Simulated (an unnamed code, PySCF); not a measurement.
Bond length: M06-2X/6-311+G** against CCSD(T) for 8 species with C–H bonds (Å; each level at its own relaxed geometries; PySCF for M06-2X/6-311+G**; the unnamed code for the rest; where no basis is named, def2-TZVP; correlated levels with the program's default frozen cores; DFT functionals carry a dispersion term only where D3 is named; B3LYP without a tag has the VWN-RPA local term).

```
species                                         quantity  M06-2X/6-311+G**
-----------------------------------------  -------------  ----------------
[CH2F]+, singlet                           mean C–H bond             1.095
[Mg(Me)]+, singlet                         mean C–H bond             1.088
[CH2OH]+, singlet                          mean C–H bond             1.091
acetylene, singlet                         mean C–H bond             1.064
Li(Me), singlet                            mean C–H bond             1.098
[Be(Me)]+, singlet                         mean C–H bond             1.094
CH2Si, bonds 2 C–H, 1 C–Si (C2v), singlet  mean C–H bond             1.090
C(O)H2, singlet                            mean C–H bond             1.105
```

In which direction, and by how much, should these M06-2X/6-311+G** values differ from CCSD(T)?

Over these rows M06-2X/6-311+G** lies above CCSD(T) in 0 and below it in 6; the other two differences round to zero. Mean signed difference -0.002 Å (median -0.002), mean absolute 0.002 Å. Range: -0.003 ([Mg(Me)]+, singlet) to 0.000 ([CH2F]+, singlet); nearest: [CH2F]+, singlet; [CH2OH]+, singlet.

```csv
species,quantity,M06-2X/6-311+G**,B3LYP/6-31G*,CCSD(T),M06-2X/6-311+G** − CCSD(T)
"[CH2F]+, singlet",mean C–H bond,1.095,1.097,1.096,0.000
"[Mg(Me)]+, singlet",mean C–H bond,1.088,1.092,1.091,-0.003
"[CH2OH]+, singlet",mean C–H bond,1.091,1.093,1.091,0.000
"acetylene, singlet",mean C–H bond,1.064,1.067,1.066,-0.002
"Li(Me), singlet",mean C–H bond,1.098,1.102,1.101,-0.003
"[Be(Me)]+, singlet",mean C–H bond,1.094,1.097,1.096,-0.002
"CH2Si, bonds 2 C–H, 1 C–Si (C2v), singlet",mean C–H bond,1.090,1.093,1.092,-0.002
"C(O)H2, singlet",mean C–H bond,1.105,1.110,1.106,-0.001
```

CCSD(T) is a level with limits of its own, so these are differences from it and not errors. How the rows were picked: each rests on the lowest structure that CCSD(T) found for a species, here main-group singlets alone whose bonds of this kind lie within 0.06 Å of each other, and only if it has the bonds drawn (isomer and cluster sets apart). 9 such values of this class stand on points that pass the checks (modes over 15 cm⁻¹, clear bonding, no singlet with degenerate open orbitals and, where defined, T1 under 0.022 for singlets or 0.03 for open shells and <S²> within 0.1 of the pure value); d metals and atoms beyond krypton are not taken. For 8 of them M06-2X/6-311+G** reaches like points (same bonds, angles within 12°, torsions within 30°, angle sums at three-coordinate atoms within 8°) that pass too; the other 1 are left out, so the spread may be understated. All of them are shown. Differences are taken before rounding.

[Mg(Me)]+, singlet, CH2Si, bonds 2 C–H, 1 C–Si (C2v), singlet: The log notes that the restricted HF determinant, a minimum among restricted ones, is lowered by spin polarisation, as is common in HF with low-lying triplets, stretched bonds or diradicals.
